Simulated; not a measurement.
# Fluorite CeO₂: surface energy of the (111) face (lowest termination tried) by level of theory

No measured value is used here.

```json
[
 {"level (code)": "PBE", "value (J/m²)": "0.67"},
 {"level (code)": "PBEsol", "value (J/m²)": "?"},
 {"level (code)": "r²SCAN", "value (J/m²)": "0.86"}
]
```

**Question.** What belongs in the gaps?

**Answer.** 
- PBEsol, value (J/m²): 0.81

Computed faces are unreconstructed. Each level is taken at its own relaxed cell. The program's density-functional and Hartree–Fock values are scalar-relativistic unless marked +SOC, with PAW data made under PBE.
